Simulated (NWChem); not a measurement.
System: pyridine (C₅H₅N); SMILES c1cccnc1

Program: NWChem. All runs use the structure optimised with PBE0/def2-SVP. COSMO at B3LYP/def2-SVP, default radii, gas-phase geometry; f = (ε − 1)/ε scales the surface charges.

```
row            f  electrostatic solvation energy (kcal/mol)
--------  ------  -----------------------------------------
ε = 1.5   0.3333                                      -1.25
ε = 2.4   0.5833                                   withheld
ε = 4.8   0.7917                                      -3.24
ε = 37.5  0.9733                                      -4.13
ε = 46.7  0.9786                                      -4.16
```

Q: Fit a straight line of the last column on the one before it, predict the withheld value, and compare with the run.

A: 
1. Means of the 4 shown rows: x = 0.76923, y = -3.195. Slope Σ(x − x̄)(y − ȳ)/Σ(x − x̄)² = -1.242/0.2760 = -4.499; intercept 0.266.
2. The shown rows scatter about the line by 0.033 (root mean square); the largest residual is +0.06, at ε = 4.8.
3. At x = 0.5833 (ε = 2.4; inside the shown range) the line gives -2.36.
4. The run gives -2.29, +0.07 from the line, 2.2 times the scatter.
